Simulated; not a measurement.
Relaxed structures of C3H5N, closed shell (PBE0-D4/def2-TZVP; forces vanish, vibrations not checked; lower isomers may exist, and structures with a doubtful reference or unclear bonds are left out; Å). Program: an electronic-structure code. Basis: def2-TZVPP. Cores are frozen in the correlated methods.

(1) Rank them by CCSD(T) energy, lowest first, and give each one's height above the lowest. Links in brackets join atoms within 1.22 times the sum of their covalent radii (1.1 for two metals). (An estimate is asked for; the value comes from the calculation.)
A.
C₃H₅N ([NH3][C]1[C][CH2]1)
```
9
angstrom
C 1.5456 -0.4660 0.2258
C 0.3338 -0.0517 0.0036
N -0.3695 0.9389 -0.8159
C 0.1813 -1.0835 0.9737
H -1.0387 0.5087 -1.4591
H -0.8797 1.6217 -0.2501
H 0.3411 1.4339 -1.3651
H -0.1262 -2.0924 0.6949
H 0.0497 -0.8598 2.0334
```
B.
C₃H₅N (CC1=NC1)
```
9
angstrom
C -0.3515 0.9646 -0.8420
C 0.2950 -0.0446 0.0029
N 1.4216 -0.5042 0.2788
C 0.2076 -1.1000 0.9852
H -1.0763 0.4858 -1.5053
H -0.9049 1.6722 -0.2193
H 0.3884 1.5024 -1.4364
H -0.0778 -2.1080 0.6943
H 0.0979 -0.8682 2.0418
```
C.
a complex of C₃H₃N (C=C1C=N1) + H₂
```
9
angstrom
C -0.2415 0.5823 -0.9242
C 0.4048 0.2717 0.1790
N 1.7037 0.1119 0.7817
C 0.6669 -0.1130 1.4866
H -1.3229 0.5747 -0.9458
H -0.6271 -2.4651 -0.1116
H 0.2983 0.8537 -1.8220
H -0.6794 -3.0837 0.3049
H 0.4290 -0.4178 2.4979
```
D.
C₃H₅N ([CH3][N]1[C][CH2]1)
```
9
angstrom
C -0.3528 0.9189 -0.7997
C 1.5167 -0.4984 0.2594
N 0.3618 -0.0368 -0.0137
C 0.2269 -1.0657 0.9514
H -1.0685 0.4083 -1.4475
H -0.8974 1.6052 -0.1478
H 0.3660 1.4731 -1.4046
H -0.1653 -2.0252 0.6247
H 0.0127 -0.7795 1.9777
```

T1 diagnostic: at most 0.015.

Answers

(1) The calculation gives: B (0.000 eV), D (1.614 eV), C (2.153 eV), A (3.695 eV). Heights count from the lowest.

For scale, one of the runs: CCSD(T)/def2-TZVPP, 194 basis functions, launched by `dft run in.yaml --threads 2 --pin off --events-out ev --progress --plain --max-ram 4352MiB`. Hardware: 2 CPU threads of an Arm Neoverse V1, shared host. Wall time 79 s; peak host memory 2.3 GiB.
